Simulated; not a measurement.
We consider hcp Ti, described by HSE06 (plane waves, PAW).

An unreconstructed slab of the (11-20) face, with its geometry taken from r²SCAN and not relaxed again under HSE06, has 16 atoms, two equal faces of 23.604 Å² each and an energy of -39977.6812 eV. A bulk cell of 4 atoms with the same orientation and in-plane k mesh has -9995.9193 eV. Energies are extrapolated to zero smearing.

Run with plane-wave cutoff 500 eV, 6×6×1 k mesh for the slab and 6×6×8 for the bulk cell (along the axes of the cell as run), Fermi–Dirac smearing 0.1 eV, scalar-relativistic PAW data made under PBE.

Worked out: γ = (E_slab − N E_bulk per atom)/2A = [-39977.6812 − 16 × (-9995.9193/4)]/(2 × 23.604) = 0.1270 eV/Å². With 16.022 J/m² per eV/Å² this is 2.03 J/m², or 3.00 eV per surface cell and face.

Note: exact exchange on metals is sensitive to the k mesh and can open a false gap; the run warned that the count of filled bands differs between k points; the run warned that its SCF threshold was loose for the stress; the run warned that its exchange threshold was loose for the stress.
